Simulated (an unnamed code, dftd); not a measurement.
Species: C4H6, charge 0, singlet. C4H6 (SMILES C1=CCC1).
B3LYP-D3(BJ)/def2-TZVP minimum from the unnamed code:
```
C
H 1 1.0921
H 1 1.0921 2 108.70
C 1 1.5154 2 115.86 3 -132.52
C 4 1.3350 1 94.44 2 -115.44
H 5 1.0824 4 133.44 1 -180.00
H 4 1.0824 5 133.44 6 0.00
C 5 1.5154 6 132.12 4 -180.00
H 8 1.0921 5 115.86 6 -64.56
H 8 1.0921 9 108.70 5 -132.52
```

Property: enthalpy of formation at 298 K (by atomisation, with harmonic B3LYP-D3(BJ) thermal terms and the atoms' measured values of the G2/97 table; no spin-orbit terms), in kcal/mol. Radicals and triplets start from unrestricted determinants; spin-orbit coupling is neglected. Correlated methods leave the cores frozen. Rows without X2C or -DK are non-relativistic. CBS(X,Y): correlation extrapolated as X^-3, Hartree-Fock from the larger set (Q,5: extrapolated as (X+1)exp(-9√X)). A bracket is a step between two methods taken in the basis named. Functionals run without relativity, which enters their misses. Double hybrids freeze cores in their MP2 part. '+ core + X2C': CCSD(T) terms for core correlation (cc-pwCVTZ) and scalar relativity (cc-pVTZ-DK). Where a partner has so few electrons that a lower coupled-cluster level is exact, that level stands in.

Measured: 37.5 kcal/mol, 156.9 kJ/mol (Active Thermochemical Tables 1.112 (ions: stationary electron), as tabulated in the package chemicals); atomic spin-orbit terms, which the calculations lack, would raise the computed values.

```json
[
 {"level": "HF/cc-pV5Z", "program": "unnamed code", "enthalpy of formation at 298 K (kcal/mol)": "292.5", "error against that value": "255.0"},
 {"level": "PBE0/def2-TZVPD", "program": "unnamed code", "enthalpy of formation at 298 K (kcal/mol)": "31.1", "error against that value": "-6.4"},
 {"level": "B2PLYP-D4/def2-TZVPD", "program": "unnamed code + dftd4", "enthalpy of formation at 298 K (kcal/mol)": "48.7", "error against that value": "11.2"},
 {"level": "MP2/cc-pVQZ", "program": "unnamed code", "enthalpy of formation at 298 K (kcal/mol)": "34.3", "error against that value": "-3.2"},
 {"level": "MP2/CBS(cc-pVTZ,cc-pVQZ)", "program": "unnamed code", "enthalpy of formation at 298 K (kcal/mol)": "25.0", "error against that value": "-12.5"},
 {"level": "CCSD/cc-pVTZ", "program": "unnamed code", "enthalpy of formation at 298 K (kcal/mol)": "78.4", "error against that value": "40.9"},
 {"level": "CCSD/cc-pV5Z", "program": "unnamed code", "enthalpy of formation at 298 K (kcal/mol)": "62.2", "error against that value": "24.7"},
 {"level": "CCSDT(Q)/cc-pVDZ", "program": "unnamed code", "enthalpy of formation at 298 K (kcal/mol)": "109.5", "error against that value": "72.0"},
 {"level": "CCSD(T)/CBS(cc-pVQZ,cc-pV5Z) + [CCSDT(Q) - CCSD(T)]/cc-pVDZ + core + X2C", "program": "unnamed code", "enthalpy of formation at 298 K (kcal/mol)": "38.0", "error against that value": "0.5"}
]
```
